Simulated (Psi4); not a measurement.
# MgNH3O (SMILES [NH2][Mg][OH]): MP2/cc-pwCVDZ (density fitting, density fitting for correlation)

Aim: the energy change on altering one bond length of MgNH3O at MP2/cc-pwCVDZ (density fitting, density fitting for correlation), from 2 runs. 

The results are computed with Psi4 1.11.

7 further runs of the same task are left out: 2 that didn't finish, 5 set aside as unsound or not needed.

## Step 1: The structure to begin with

MgNH3O: 6 atoms, total charge 0, spin state singlet. SMILES: `[NH2][Mg][OH]`. The coordinates come from a PBE0-D4/def2-TZVP relaxation.

Bond lengths: N1–Mg2 1.882 Å, Mg2–O3 1.770 Å, N1–H4 1.009 Å, N1–H5 1.009 Å, O3–H6 0.948 Å. Angles: N1–Mg2–O3 177.6°, Mg2–N1–H4 126.4°, Mg2–N1–H5 126.4°, Mg2–O3–H6 156.3°, H4–N1–H5 107.2°.

## Step 2: Energy and forces at MP2/cc-pwCVDZ (density fitting, density fitting for correlation)

Input file h3mgno.xyz:

```xyz
6
H3MgNO
N     -1.071900     0.333800    -0.957900
Mg     0.300000    -0.141800     0.238900
O      1.586400    -0.657900     1.340000
H     -0.953800     0.649000    -1.908700
H     -2.063000     0.307800    -0.772800
H      2.244400    -0.555000     2.014100
```

Input file run.py:

```python
import psi4

psi4.set_memory('1600 MB')
psi4.set_num_threads(1)
psi4.set_output_file('output.dat', False)

with open('h3mgno.xyz') as f:
    atoms = ''.join(f.readlines()[2:])
molecule = psi4.geometry('0 1\n' + atoms + 'no_reorient\nno_com')

psi4.set_options({
    'basis': 'cc-pwCVDZ',
    'scf_type': 'df',
    'freeze_core': True,
    'mp2_type': 'df',
})

E = psi4.gradient("mp2", molecule=molecule)
print('gradient / Eh bohr^-1')
print(E.np.round(6))
```

Command:

```
python run.py
```

output.dat:

```text
[...]
  Running in c1 symmetry.
[...]
  Nuclear repulsion =   82.802292827329850
[...]
  Multiplicity = 1
[...]
  Nalpha       = 15
  Nbeta        = 15
[...]
    Number of basis functions: 78
[...]
   @DF-RHF iter   1:  -330.46296700916378   -1.10155e+00   1.03439e-02 DIIS/ADIIS
[...]
   @DF-RHF iter  15:  -330.72920868523153    5.68434e-14   3.62093e-11 DIIS
[...]
    Orbital Energies [Eh]
    ---------------------
    Doubly Occupied:
       1A    -48.999226     2A    -20.474383     3A    -15.480909
       4A     -3.741902     5A     -2.263942     6A     -2.263322
       7A     -2.262105     8A     -1.225942     9A     -1.047101
      10A     -0.610139    11A     -0.580597    12A     -0.479686
      13A     -0.433162    14A     -0.429708    15A     -0.345374
[...]
  @DF-RHF Final Energy:  -330.72920868523153
   => Energetics <=
    Nuclear Repulsion Energy =             82.8022928273298504
    One-Electron Energy =                -625.7880045162146416
    Two-Electron Energy =                 212.2565030036532221
    Total Energy =                       -330.7292086852315265
[...]
 Multipole Moments:
 ------------------------------------------------------------------------------------
     Multipole            Electronic (a.u.)      Nuclear  (a.u.)        Total (a.u.)
 ------------------------------------------------------------------------------------
 L = 1.  Multiply by 2.5417464519 to convert [e a0] to [Debye]
 Dipole X            :        -15.1929634           15.1470998           -0.0458637
 Dipole Y            :          8.2874222           -7.9867385            0.3006837
 Dipole Z            :        -11.6969731           11.7429471            0.0459740
 Magnitude           :                                                    0.3076163
[...]
  -Total Gradient:
     Atom            X                  Y                   Z
    ------   -----------------  -----------------  -----------------
       1       -0.006596678258     0.001924718632    -0.005808435041
       2       -0.001328409298     0.000980177039    -0.001003429892
       3        0.003828303005     0.001131200327     0.004081998385
       4        0.000250865464    -0.002804633220     0.008135744009
       5        0.008642792653    -0.000235975615    -0.000418878550
       6       -0.004796873565    -0.000995487162    -0.004986998910
[...]
```

Standard output:

```text
gradient / Eh bohr^-1
[[-0.006597  0.001925 -0.005808]
 [-0.001328  0.00098  -0.001003]
 [ 0.003828  0.001131  0.004082]
 [ 0.000251 -0.002805  0.008136]
 [ 0.008643 -0.000236 -0.000419]
 [-0.004797 -0.000995 -0.004987]]
```

Run time: 2.9 s. Hardware: 1 thread of Intel Xeon 6975P-C (Granite Rapids), shared host; peak memory 0.31 GiB.

## Step 3: The distorted shape, same level

Input file run.py:

```python
import psi4

psi4.set_memory('1600 MB')
psi4.set_num_threads(1)
psi4.set_output_file('run.log', False)

mol = psi4.geometry("""
N     -1.095515     0.270775    -0.767784
Mg     0.276385    -0.204825     0.429016
O      1.562785    -0.720925     1.530116
H     -0.953800     0.649000    -1.908700
H     -2.086615     0.244775    -0.582684
H      2.220785    -0.618025     2.204216
no_reorient
no_com
""")

psi4.set_options({
    'basis': 'cc-pwCVDZ',
    'reference': 'rhf',
    'scf_type': 'df',
    'freeze_core': True,
    'mp2_type': 'df',
})

result = psi4.gradient("mp2", molecule=mol)
print('gradient / Eh bohr^-1')
print(result.np.round(6))
for k, v in sorted(psi4.core.scalar_variables().items()):
    print(f'{k:45s} {v:18.10f}')
```

Command:

```
python run.py
```

run.log:

```text
[...]
  Running in c1 symmetry.
[...]
  Nuclear repulsion =   81.978359849666660
[...]
  Multiplicity = 1
[...]
  Nalpha       = 15
  Nbeta        = 15
[...]
    Number of basis functions: 78
[...]
   @DF-RHF iter   1:  -330.42968704418297   -1.18980e+00   1.03508e-02 DIIS/ADIIS
[...]
   @DF-RHF iter  15:  -330.70343426957317    5.68434e-14   7.28398e-11 DIIS
[...]
    Orbital Energies [Eh]
    ---------------------
    Doubly Occupied:
       1A    -49.001821     2A    -20.474979     3A    -15.501570
       4A     -3.744198     5A     -2.266270     6A     -2.265642
       7A     -2.264467     8A     -1.226519     9A     -1.018863
      10A     -0.610693    11A     -0.547801    12A     -0.466259
      13A     -0.433572    14A     -0.430294    15A     -0.346100
[...]
  @DF-RHF Final Energy:  -330.70343426957317
   => Energetics <=
    Nuclear Repulsion Energy =             81.9783598496666599
    One-Electron Energy =                -624.1654895912815846
    Two-Electron Energy =                 211.4836954720418021
    Total Energy =                       -330.7034342695731652
[...]
 Multipole Moments:
 ------------------------------------------------------------------------------------
     Multipole            Electronic (a.u.)      Nuclear  (a.u.)        Total (a.u.)
 ------------------------------------------------------------------------------------
 L = 1.  Multiply by 2.5417464519 to convert [e a0] to [Debye]
 Dipole X            :        -13.8965858           13.8529492           -0.0436366
 Dipole Y            :         11.7328232          -11.4406382            0.2921850
 Dipole Z            :        -22.0913541           22.1616951            0.0703410
 Magnitude           :                                                    0.3036842
[...]
  -Total Gradient:
     Atom            X                  Y                   Z
    ------   -----------------  -----------------  -----------------
       1       -0.022198765497    -0.028620408883     0.086577889454
       2       -0.002502463900     0.000511947894     0.000550558592
       3        0.003990281277     0.001157692169     0.004155234737
       4        0.014382556722     0.030011498982    -0.090889245160
       5        0.011079029272    -0.002025479202     0.004623640189
       6       -0.004750637875    -0.001035250959    -0.005018077814
[...]
```

The script printed:

```text
gradient / Eh bohr^-1
[[-0.022199 -0.02862   0.086578]
 [-0.002502  0.000512  0.000551]
 [ 0.00399   0.001158  0.004155]
 [ 0.014383  0.030011 -0.090889]
 [ 0.011079 -0.002025  0.004624]
 [-0.004751 -0.001035 -0.005018]]
CURRENT CORRELATION ENERGY                         -0.4147999171
CURRENT ENERGY                                   -331.1182341867
CURRENT REFERENCE ENERGY                         -330.7034342696
CUSTOM SCS-MP2 CORRELATION ENERGY                  -0.4060672600
CUSTOM SCS-MP2 TOTAL ENERGY                      -331.1095015295
DD SOLVATION ENERGY                                 0.0000000000
HF KINETIC ENERGY                                 330.3880574256
HF POTENTIAL ENERGY                              -661.0914916951
HF TOTAL ENERGY                                  -330.7034342696
HF VIRIAL RATIO                                     2.0009545649
MP2 CORRELATION ENERGY                             -0.4147999171
MP2 DOUBLES ENERGY                                 -0.4147999171
MP2 OPPOSITE-SPIN CORRELATION ENERGY               -0.3090007164
MP2 SAME-SPIN CORRELATION ENERGY                   -0.1057992007
MP2 SINGLES ENERGY                                 -0.0000000000
MP2 TOTAL ENERGY                                 -331.1182341867
NUCLEAR REPULSION ENERGY                           81.9783598497
ONE-ELECTRON ENERGY                              -624.1654895913
PCM POLARIZATION ENERGY                             0.0000000000
PE ENERGY                                           0.0000000000
SCF ITERATION ENERGY                             -330.7034342696
SCF ITERATIONS                                     15.0000000000
SCF TOTAL ENERGY                                 -330.7034342696
SCS-MP2 CORRELATION ENERGY                         -0.4060672600
SCS-MP2 TOTAL ENERGY                             -331.1095015295
TWO-ELECTRON ENERGY                               211.4836954720
```

It took 3 s on 1 thread of Intel Xeon 6975P-C (Granite Rapids), shared host; peak memory 0.31 GiB.

## Step 4: Results

At MP2/cc-pwCVDZ (density fitting, density fitting for correlation), 7 core orbitals frozen:

| quantity | value |
| --- | --- |
| first shape: total energy | -331.13952 Eh |
| first shape: correlation energy (7 core orbitals frozen) | -410.3 mEh |
| first shape: largest force on an atom | 0.463 eV/Å |
| distorted shape: total energy | -331.11823 Eh |
| distorted shape: correlation energy (7 core orbitals frozen) | -414.8 mEh |
| distorted shape: largest force on an atom | 4.977 eV/Å |
| energy change with the N1–H4 bond stretched from 1.009 to 1.210 Å | 0.579 eV |

What this shows: With the N1–H4 bond stretched from 1.009 to 1.210 Å the energy rises by 0.58 eV (55.9 kJ/mol). The first shape isn't relaxed at this level, so the change isn't measured from a minimum. The largest force (first shape) is 0.46 eV/Å: the shape isn't a stationary point for this species at this level.
